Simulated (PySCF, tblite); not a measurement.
**bromide and 2 × water**

A gas-phase complex of bromide and 2 × water; charge -1, singlet. The structure comes from a short search (6 tight-binding starts) and was relaxed by PBE0-D3(BJ)/def2-TZVPD; another way of binding may lie lower. Frequencies by PBE0-D3(BJ)/def2-SVPD show no clear imaginary mode.

```csv
part,name,SMILES,atoms,charge,multiplicity
1,bromide,[Br-],1,-1,1
2,water,O,2–4,0,1
3,water,O,5–7,0,1
```

Coordinates in Å:
```
Br1     1.419    0.130   -0.379
O2      2.196    1.688    2.363
H3      2.328    0.876    2.860
H4      1.826    1.345    1.514
O5      4.479    1.494    0.446
H6      3.809    1.015   -0.071
H7      3.952    1.758    1.214
```

```csv
contact,kind (by geometry),distance (Å),angle (°)
H4···Br1,hydrogen bond,2.286,164
H7···O2,hydrogen bond,2.101,152
H6···Br1,hydrogen bond,2.568,151
```

Interaction energies are complex less parts, with the parts frozen as they stand in it; counterpoise-corrected, in kcal/mol (PySCF).

Give the interaction energy at each level run.


```
                  level  interaction  superposition error removed
wB97M-D3(BJ)/def2-TZVPD       -27.08                        -0.24
 PBE0-D3(BJ)/def2-TZVPD       -28.55                        -0.26
      RI-MP2/def2-TZVPD       -25.48                        -1.98
```

What holds them together? Decompose the wB97M-D3(BJ)/def2-TZVPD energy: frozen parts, their antisymmetrised product, then relaxation.

electrostatic -36.9, Pauli repulsion +24.9, orbital relaxation -13.1, dispersion correction -2.1 kcal/mol, which sum to the value before the counterpoise correction; the Pauli term holds the exchange-correlation of the frozen density too. Of the attraction, 71 % is electrostatic, 25 % is orbital relaxation, 4 % is dispersion correction.

Are the pair energies additive?

The pairs sum to -27.56 kcal/mol (1–2 -12.6, 1–3 -12.7, 2–3 -2.3); the rest of +0.49 is a many-body weakening.

The parts were also relaxed and run alone, at the levels used for the complex: vibrations by PBE0-D3(BJ)/def2-SVPD; shieldings by PBE0/aug-pcSseg-2; core levels by delta-SCF with SCAN, aug-pcX-2 on the ionised atom and aug-pcseg-1 elsewhere, spin-free X2C.

What does binding change?


```json
{"property": "O2–H4 bond (Å)", "alone": "0.960", "in the complex": "0.988", "change": "+0.028"}
{"property": "stretch carried by H4 (cm⁻¹, harmonic)", "alone": "3888, 3997", "in the complex": "3411", "change": "-531 from the mean"}
{"property": "its infrared intensity (km/mol)", "alone": "8, 78", "in the complex": "928", "change": ""}
{"property": "shielding of H4 (ppm)", "alone": "30.88", "in the complex": "25.08", "change": "-5.80"}
{"property": "shielding of Br1 (ppm)", "alone": "3127.3", "in the complex": "2996.1", "change": "-131.2"}
{"property": "shielding of H7 (ppm)", "alone": "30.88", "in the complex": "28.79", "change": "-2.09"}
{"property": "shielding of O2 (ppm)", "alone": "327.8", "in the complex": "279.8", "change": "-48.0"}
{"property": "O2 1s core level (eV)", "alone": "539.79", "in the complex": "534.62", "change": "-5.16"}
{"property": "O5 1s core level (eV)", "alone": "539.79", "in the complex": "534.01", "change": "-5.78"}
```

What are the binding energy from relaxed parts (wB97M-D3(BJ)/def2-TZVPD), and ΔH and ΔG of association at 298.15 K and 1 atm?

-26.20 kcal/mol, -22.81 with zero-point energy; ΔH -24.3 and ΔG -10.0 kcal/mol, from harmonic vibrations by PBE0-D3(BJ)/def2-SVPD with low modes damped.

Shieldings and excitations lack spin-orbit coupling, which matters at and next to atoms heavier than Zn.

The 6 runs behind this took 8.2 min in all, one thread each of Arm Neoverse N1 on a shared host, launched as `OMP_NUM_THREADS=1 python cluster_run.py task.json out`.
